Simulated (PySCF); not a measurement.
Molecule: N-Methylpyrrole, C₅H₇N.

Molfile (atoms numbered from 1):
```
C5H7N
     RDKit          3D

 13 13  0  0  0  0  0  0  0  0999 V2000
    1.8537    0.0041    0.2165 C   0  0  0  0  0  0  0  0  0  0  0  0
    0.4205    0.0034    0.0889 N   0  0  0  0  0  0  0  0  0  0  0  0
   -0.3697   -1.1127    0.0386 C   0  0  0  0  0  0  0  0  0  0  0  0
   -1.6731   -0.7139   -0.1724 C   0  0  0  0  0  0  0  0  0  0  0  0
   -1.6662    0.7038   -0.2604 C   0  0  0  0  0  0  0  0  0  0  0  0
   -0.3587    1.1125   -0.0995 C   0  0  0  0  0  0  0  0  0  0  0  0
    2.1839    0.9285    0.7100 H   0  0  0  0  0  0  0  0  0  0  0  0
    2.3543   -0.0676   -0.7634 H   0  0  0  0  0  0  0  0  0  0  0  0
    2.1741   -0.8455    0.8352 H   0  0  0  0  0  0  0  0  0  0  0  0
    0.0601   -2.1050    0.1619 H   0  0  0  0  0  0  0  0  0  0  0  0
   -2.5372   -1.3718   -0.2436 H   0  0  0  0  0  0  0  0  0  0  0  0
   -2.5238    1.3562   -0.4131 H   0  0  0  0  0  0  0  0  0  0  0  0
    0.0810    2.1081   -0.0996 H   0  0  0  0  0  0  0  0  0  0  0  0
  1  2  1  0
  2  3  1  0
  3  4  2  0
  4  5  1  0
  5  6  2  0
  6  2  1  0
  1  7  1  0
  1  8  1  0
  1  9  1  0
  3 10  1  0
  4 11  1  0
  5 12  1  0
  6 13  1  0
M  END
```

Geometry PBE0-D3(BJ)/def2-SVP throughout; GIAO in PySCF 2.14.0 with density-fitted response routines, gas phase, one conformer, non-relativistic; equivalent atoms averaged; basis pcSseg-1.

Question: How do the absolute shieldings σ depend on the functional? (ppm; last column core-seconds on shared hosts with different chips, so compare them loosely; the GGAs took longer than the global hybrids here, which isn't the general rule, and the cause wasn't traced)

Answer: 
```tsv
functional	kind	C3/C6	C4/C5	C1	N2	H10/H13	H11/H12	H7/H8/H9	core-s
HF	Hartree–Fock	61.6	76.0	157.2	104.6	24.92	25.36	28.25	4.5
LDA	LDA	54.4	63.0	144.5	82.8	24.46	24.61	27.26	14
PBE	GGA	59.1	67.6	143.4	86.1	24.86	25.05	27.66	17
BLYP	GGA	53.7	62.2	138.3	80.3	25.09	25.31	27.83	20
BP86	GGA	58.5	67.1	142.7	85.6	24.92	25.12	27.73	17
OPBE	GGA	69.6	77.7	149.1	96.9	24.84	25.02	27.73	17
KT2	GGA	68.1	77.9	146.6	95.5	24.83	25.09	27.62	18
KT3	GGA	69.3	78.5	145.9	96.5	25.00	25.26	27.81	17
B97-D	GGA	61.4	70.0	142.4	88.8	25.10	25.32	27.88	17
B3LYP	global hybrid	54.5	64.2	142.8	84.1	24.98	25.22	27.88	11
PBE0	global hybrid	60.1	69.9	148.3	90.5	24.78	25.01	27.76	16
mPW1PW91	global hybrid	59.0	68.9	147.3	89.4	24.85	25.07	27.83	11
WP04	global hybrid	47.7	57.0	134.7	77.8	25.33	25.56	28.22	11
B97-2	global hybrid	62.1	71.8	147.5	92.1	24.93	25.17	27.88	10
BHandHLYP	global hybrid	56.1	67.5	148.5	90.5	24.89	25.19	27.97	10
CAM-B3LYP	range-separated hybrid	54.2	64.9	146.6	87.9	24.84	25.10	27.85	14
wB97X-D	range-separated hybrid	58.5	69.0	148.1	91.0	24.86	25.11	27.92	13
LC-wPBE	range-separated hybrid	58.3	69.5	152.9	96.6	24.75	24.98	27.93	18
```

Question: Which nucleus moves most, in ppm?

Answer: N2 (pyrrole-type ring nitrogen): from 77.8 ppm with WP04 to 104.6 ppm with HF. The smallest spread is 0.87 ppm, at H10/H13. Proton shifts span only some 12 ppm, so a few tenths of a ppm matter as much there as several ppm in carbon.

Hardware for the timed runs behind this: one thread of Arm Neoverse V1 (where recorded). Some machines were shared with other jobs.
